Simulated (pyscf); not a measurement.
HO–GeH₂–Cl + H atom (H•) -> HO–GeH•–Cl + hydrogen (H₂) (hydrogen abstraction; doublet surface; Ge–H broken, H–H formed). PySCF, gas phase, ωB97X-D3(BJ)/def2-SVP geometries. Rate constants from transition-state theory, ωB97M-D3(BJ)/def2-TZVP energies (ideal gas, 1 atm, RRHO with modes under 100 cm⁻¹ raised to 100, one conformer, R ln 2 for chiral ones without a mode under 150 cm⁻¹, which here counts the reactant's mirror image but not that of the saddle, also chiral, and so halves every k; no tunnelling), k in cm³ molecule⁻¹ s⁻¹.

```json
[
 {"T (K)": "298", "1000/T": "3.354", "log10 k": "-12.89"},
 {"T (K)": "600", "1000/T": "1.667", "log10 k": "-11.52"},
 {"T (K)": "900", "1000/T": "1.111", "log10 k": "?"},
 {"T (K)": "1200", "1000/T": "0.833", "log10 k": "-10.59"}
]
```

Q: Fit an Arrhenius line to the three values, give the activation energy, and predict k at 900 K.

A: Least squares gives log10 k = -9.91 − 0.90 × 1000/T, so Ea = 0.90 × ln 10 × 1.987 = 4.1 kcal/mol, against an electronic barrier of 3.5. At 900 K the line gives -10.91; the computed value is -10.94 (ΔG‡ = 21.9 kcal/mol), close to the line. This is the saddle that the search found; another between the same sides may lie lower. The angle at the transferred H is 177°. Elements up to Kr have no core potential and no relativistic terms here.
